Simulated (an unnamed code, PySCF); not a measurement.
Process, species as SMILES: N#CC(F)(F)F + 7 [H][H] (H2) → 2 C (CH4) + 3 F (HF) + N (NH3)
Each molecule is optimised on its own at B3LYP-D3(BJ)/def2-TZVP (unnamed code).

Quantity: energy of full hydrogenation (enthalpy at 298 K, with B3LYP-D3(BJ) rigid-rotor harmonic-oscillator terms from PySCF), in kcal/mol. Valence correlation only, unless marked. Spin-orbit coupling is left out. Non-relativistic. CBS(X,Y): correlation extrapolated as X^-3; Hartree-Fock from the larger set. The bracket is a focal-point correction in the basis named.

From measured enthalpies of formation at 298 K: -123.7 kcal/mol (N#CC(F)(F)F -118.4, G2/97 table; [H][H] (H2) 0.0, ATcT 1.112; C (CH4) -17.8, ATcT 1.112; F (HF) -65.2, ATcT 1.112; N (NH3) -10.9, ATcT 1.112). It holds spin-orbit effects, which the calculations lack, and core correlation, which the frozen-core levels lack. This is an older compilation, not checked against later work.

```tsv
level	program	energy of full hydrogenation (kcal/mol)	error against measurement
HF/aug-cc-pVDZ	unnamed code	-139.0	-15.3
HF/cc-pVTZ	unnamed code	-123.8	-0.1
HF/def2-TZVPD	PySCF	-124.5	-0.8
HF/cc-pVQZ	unnamed code	-126.2	-2.5
PBE0/def2-TZVPD	unnamed code	-130.5	-6.8
BHLYP-D4/def2-TZVPD	unnamed code + dftd4	-128.0	-4.3
TPSSh-D4/def2-TZVPD	PySCF + dftd4	-105.8	17.9
HSE06-D4/def2-TZVPD	unnamed code + dftd4	-129.5	-5.8
CAM-B3LYP-D4/def2-TZVPD	unnamed code + dftd4	-122.3	1.4
CAM-B3LYP/def2-TZVPD	unnamed code	-123.3	0.4
wB97X-V/def2-TZVPD	unnamed code	-120.4	3.3
SCS-MP2/STO-3G	unnamed code	-10.9	112.8
SCS-MP2/cc-pVTZ	unnamed code	-113.2	10.5
CCSD(T)/STO-3G	unnamed code	-4.6	119.1
RI-MP2/CBS(cc-pVTZ,cc-pVQZ)+[CCSD(T)-MP2]/cc-pVTZ	unnamed code	-124.3	-0.6
```
